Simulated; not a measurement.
# One shape, several levels: quartet [C2H4]+

Aim: a comparison of 4 runs (U-r2SCAN/STO-3G, U-r2SCAN0/STO-3G, UCCSD/STO-3G, FCI/STO-3G) of quartet [C2H4]+. 

Program for the calculation: unnamed code.

**1. The structure to begin with**

[C2H4]+: 6 atoms, total charge +1, spin state quartet. As SMILES of the parent species, `[CH2][CH2+]`. The coordinates come from a GFN2-xTB relaxation. This is one conformer, not always the lowest. That shape belongs to the parent species and isn't relaxed for this state.

Bond lengths: C1–C2 1.307 Å, C1–H3 1.097 Å, C1–H4 1.098 Å, C2–H5 1.097 Å, C2–H6 1.097 Å. Angles: C1–C2–H5 125.0°, C1–C2–H6 125.1°, C2–C1–H3 125.1°, C2–C1–H4 125.0°, H5–C2–H6 109.9°, H3–C1–H4 109.9°.

**2. A single-point energy at U-r2SCAN/STO-3G (run 1)**

File run.yaml:

```yaml
crystal:
  periodic: [false, false, false]
  atoms:
    - {symbol: C, position_ang: [-0.161720, -0.630520, -0.058830]}
    - {symbol: C, position_ang: [0.161070, 0.630500, 0.058990]}
    - {symbol: H, position_ang: [-1.053630, -1.096470, 0.377870]}
    - {symbol: H, position_ang: [0.421130, -1.380370, -0.609050]}
    - {symbol: H, position_ang: [0.716390, 1.210870, -0.688350]}
    - {symbol: H, position_ang: [-0.083230, 1.265990, 0.919370]}
basis:
  gaussian: {orbitals: STO-3G}
hamiltonian: {xc: r2scan}
magnetization: {spin_polarized: true, initial_magnetization: 3}
total_charge: 1
accuracy: high
```

Started as:

```bash
$ dft run run.yaml --threads 1 --pin off --max-ram 2610MiB --events-out events.jsonl --progress --plain --runs-dir runs
```

The program printed:

```text
Warning: RAYON_NUM_THREADS=1 ignored (pool sized by the plan → 1); use --threads N
Functional definition: r2SCAN
  name "r2SCAN"
  parameter k0 = 0.174
  parameter k1 = 0.065
  parameter a1 = 4.9479
  exchange = r2scan_x(k0 = k0, k1 = k1, a1 = a1)
  correlation = r2scan_c
231 factors; integrals over basis functions are off by at most 2.0e-8 eV
mean field evaluation 1: about -2093.8369 eV, gradient 9.1e0 eV
mean field evaluation 2: about -2094.2430 eV, gradient 5.1e0 eV
mean field evaluation 4: about -2094.4235 eV, gradient 1.6e-1 eV
mean field evaluation 8: about -2094.3742 eV, gradient 3.8e-3 eV
mean field evaluation 16: about -2094.3742 eV, gradient 2.7e-7 eV
mean field -2094.37416010 eV, -76.9668307661 hartree, gradient 9.1e-8 eV, S^2 3.753223; 0 other end points of the search recorded, 0 dependent functions left out
reference -2094.37416094 eV, -76.9668307966 hartree; 9, 6 occupied and 5, 8 virtual orbitals, 231 factors
Total energy: -2094.37416094 eV, -76.9668307966 hartree
```

Wall time 3.3 s (1 thread of Arm Neoverse V1, shared host); peak memory 0.19 GiB.

**3. A single-point energy at U-r2SCAN0/STO-3G (run 2)**

File input.yaml:

```yaml
crystal:
  periodic: [false, false, false]
  atoms:
    - {symbol: C, position_ang: [-0.161720, -0.630520, -0.058830]}
    - {symbol: C, position_ang: [0.161070, 0.630500, 0.058990]}
    - {symbol: H, position_ang: [-1.053630, -1.096470, 0.377870]}
    - {symbol: H, position_ang: [0.421130, -1.380370, -0.609050]}
    - {symbol: H, position_ang: [0.716390, 1.210870, -0.688350]}
    - {symbol: H, position_ang: [-0.083230, 1.265990, 0.919370]}
basis:
  gaussian: {orbitals: STO-3G}
accuracy: high
total_charge: 1
magnetization: {spin_polarized: true, initial_magnetization: 3}
hamiltonian: {xc: {name: r2SCAN0}}
```

Started as:

```bash
$ dft run input.yaml --threads 1 --pin off --max-ram 2610MiB --events-out events.jsonl --progress --plain --runs-dir runs
```

The program printed:

```text
Warning: RAYON_NUM_THREADS=1 ignored (pool sized by the plan → 1); use --threads N
Functional definition: r2SCAN0
  name "r2SCAN0"
  parameter a = 0.25
[... 3 set-up lines as earlier in the session ...]
  exchange = (1 - a)*r2scan_x(k0 = k0, k1 = k1, a1 = a1) + a*exact_x
[... 1 set-up line as earlier in the session ...]
231 factors; integrals over basis functions are off by at most 2.0e-8 eV
mean field evaluation 1: about -2093.8139 eV, gradient 8.0e0 eV
mean field evaluation 2: about -2094.2036 eV, gradient 2.9e0 eV
mean field evaluation 4: about -2094.2634 eV, gradient 1.9e-1 eV
mean field evaluation 8: about -2094.2396 eV, gradient 2.7e-3 eV
mean field evaluation 16: about -2094.2396 eV, gradient 1.4e-6 eV
mean field -2094.23963650 eV, -76.9618871146 hartree, gradient 3.8e-8 eV, S^2 3.753090; 0 other end points of the search recorded, 0 dependent functions left out
reference -2094.23963713 eV, -76.9618871380 hartree; 9, 6 occupied and 5, 8 virtual orbitals, 231 factors
Total energy: -2094.23963713 eV, -76.9618871380 hartree
```

It took 3.3 s on 1 thread of Arm Neoverse V1, shared host; peak memory 0.19 GiB.

Run 3 isn't shown in full; the table further down has it.

**4. A single-point energy at FCI/STO-3G (run 4)**

File molecule.yaml:

```yaml
crystal:
  periodic: [false, false, false]
  atoms:
    - {symbol: C, position_ang: [-0.161720, -0.630520, -0.058830]}
    - {symbol: C, position_ang: [0.161070, 0.630500, 0.058990]}
    - {symbol: H, position_ang: [-1.053630, -1.096470, 0.377870]}
    - {symbol: H, position_ang: [0.421130, -1.380370, -0.609050]}
    - {symbol: H, position_ang: [0.716390, 1.210870, -0.688350]}
    - {symbol: H, position_ang: [-0.083230, 1.265990, 0.919370]}
basis:
  gaussian: {orbitals: STO-3G}
total_charge: 1
magnetization: {spin_polarized: true, initial_magnetization: 3}
correlation: {method: fci, frozen_orbitals: {C: 1, H: 0}}
accuracy: high
```

Started as:

```bash
$ dft run molecule.yaml --threads 1 --pin off --max-ram 2610MiB --events-out events.jsonl --progress --plain --runs-dir runs
```

The program printed:

```text
Warning: RAYON_NUM_THREADS=1 ignored (pool sized by the plan → 1); use --threads N
Functional definition: HF
  name "HF"
  exchange = exact_x
  correlation = 0
231 factors; integrals over basis functions are off by at most 2.0e-8 eV
mean field evaluation 1: about -2081.4886 eV, gradient 7.1e0 eV
mean field evaluation 2: about -2081.5467 eV, gradient 7.1e0 eV
mean field evaluation 4: about -2081.9120 eV, gradient 2.9e-1 eV
mean field evaluation 8: about -2081.9132 eV, gradient 2.1e-7 eV
mean field evaluation 16: about -2081.7666 eV, gradient 2.1e0 eV
mean field -2081.91324149 eV, -76.5089004534 hartree, gradient 2.4e-8 eV, S^2 3.754107; 4 other end points of the search recorded, 0 dependent functions left out
2 core orbitals not correlated: weight in the atoms' cores, before any rotation towards them, 1.000 or more for the frozen orbitals, at most 0.000 for the correlated occupied ones
reference -2081.84745651 eV, -76.5064828999 hartree; 7, 4 occupied and 5, 8 virtual orbitals, 231 factors
state -2084.70421906 eV, -76.6114669871 hartree
Total energy: -2084.70421906 eV, -76.6114669871 hartree
```

Run time: 2.7 s. Hardware: 1 thread of Arm Neoverse V1, shared host; peak memory 0.1 GiB.

**5. Overview of the runs**

| run | level | frozen core orbitals | energy (Eh) | ⟨S²⟩ | wall time |
| --- | --- | --- | --- | --- | --- |
| 1 | U-r2SCAN/STO-3G | – | -76.966831 | 3.753 | 3.3 s |
| 2 | U-r2SCAN0/STO-3G | – | -76.961887 | 3.753 | 3.3 s |
| 3 | UCCSD/STO-3G | 2 | -76.609877 | 3.754 | 0.18 s |
| 4 | FCI/STO-3G | 2 | -76.611467 | – | 2.7 s |

**6. Summary of results**

| quantity | value |
| --- | --- |
| run 4: total energy | -76.61147 Eh |
| run 4: correlation energy (2 core orbitals frozen) | -105.0 mEh |

In words: Against full CI in this basis: UCCSD +1.6 mEh. Totals of different functionals can't be ranked against each other. In runs 1, 2, 3, 4 the basis is minimal, so the values are rough. All runs together took 9.5 s, the longest 3.3 s.
